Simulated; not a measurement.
C₂H₄S₂, SMILES C1CSS1, a short molecular-dynamics run

Computed with an electronic-structure code through its Python package.

The script, `md.py`:
```python
'''Molecular dynamics of one C2H4S2 molecule.'''

import dft as az
from ase import Atoms
import numpy as np


def main() -> None:
    atoms = Atoms(['C', 'C', 'S', 'S', 'H', 'H', 'H', 'H'], positions=[
        [-0.6157, 0.3649, -0.2012],
        [0.7153, -0.028, 0.3416],
        [0.1972, -1.7892, 0.3138],
        [-0.6716, -1.0459, -1.3118],
        [-0.6443, 1.3617, -0.7587],
        [-1.4683, 0.4751, 0.5313],
        [1.6, 0.2123, -0.3014],
        [0.9797, 0.3919, 1.3306],
    ])
    system = az.Crystal.molecule_from_ase(atoms)

    job = (
        system.calculation()
        .basis(gaussian='6-31G')
        .functional('PBE0', dispersion='d4')
        .md('nvt_langevin', timestep=1.0, steps=30, temperature=800, initial_velocities='maxwell_boltzmann', seed=17, friction=0.05)
    )
    frames = []
    job.session().plan().execute(on_event=lambda e: frames.append(e['data']) if e['event'] == 'md_step' else None)
    print('t (fs)   E_pot (eV)      E_kin (eV)   T (K)   d(0-1) (A)')
    for f in frames[::2]:
        xyz = np.array(f['positions_ang'])
        print(f'{f["time_fs"]:6.2f} {f["lagrangian_ev"]:14.5f} {f["e_kin_ev"]:10.5f} {f["temperature_k"]:8.1f} {np.linalg.norm(xyz[0] - xyz[1]):9.4f}')
    print('mean temperature', round(float(np.mean([f['temperature_k'] for f in frames])), 1), 'K')
    symbols = [site.symbol for site in system.cartesian_sites]
    with open('last_frame.xyz', 'w') as handle:
        handle.write(f'{len(symbols)}\nt = {frames[-1]["time_fs"]} fs\n')
        handle.writelines('{:2s} {:10.5f} {:10.5f} {:10.5f}\n'.format(s, *xyz) for s, xyz in zip(symbols, frames[-1]['positions_ang']))


if __name__ == '__main__':
    main()
```

Running `python md.py` prints:
```text
t (fs)   E_pot (eV)      E_kin (eV)   T (K)   d(0-1) (A)
  0.00   -23794.94510    0.72386    700.0    1.4902
  2.00   -23794.86357    0.83193    804.5    1.4916
  4.00   -23795.00045    1.05507   1020.3    1.5039
  6.00   -23795.15735    1.13486   1097.5    1.5188
  8.00   -23795.45205    1.32959   1285.8    1.5330
 10.00   -23795.62071    1.32182   1278.3    1.5373
 12.00   -23795.71901    1.41801   1371.3    1.5341
 14.00   -23795.87480    1.30751   1264.4    1.5299
 16.00   -23795.72266    1.07426   1038.9    1.5164
 18.00   -23795.90721    1.24083   1199.9    1.4985
 20.00   -23795.82462    1.04310   1008.7    1.4769
 22.00   -23795.62041    0.94183    910.8    1.4712
 24.00   -23795.66585    0.90848    878.5    1.4840
 26.00   -23795.45107    0.66813    646.1    1.5021
 28.00   -23795.50566    0.79590    769.7    1.5171
 30.00   -23795.59364    0.77079    745.4    1.5342
mean temperature 1015.9 K
```

`last_frame.xyz`, as written:
```text
8
t = 30.0 fs
C    -0.62042    0.48205   -0.03631
C     0.70360    0.02900    0.59258
S     0.42335   -1.91322    0.46704
S    -1.00617   -1.20030   -1.32331
H    -0.74936    1.23420   -0.86498
H    -1.39681    0.61192    0.67988
H     1.54136    0.41613    0.02483
H     0.82792    0.22698    1.67378
```

Caveats:
- These settings explore the input space; basis and method may be short of convergence.
- The trajectory is only some femtoseconds long, so its temperature is not equilibrated; where the script doesn't relax first, it starts from a rough generated geometry.
- The printed temperature counts all 3N degrees of freedom under Langevin dynamics, so the first row lies under the target.
- With hydrogen a step over 0.5 fs is long.
- Finished in 68 s on 1 thread of Intel(R) Xeon(R) Platinum 8375C CPU @ 2.90GHz (Ice Lake), with other jobs on the host, peak memory 0.2 GiB.

(Lines on the test bed's own set-up are left out of the output.)
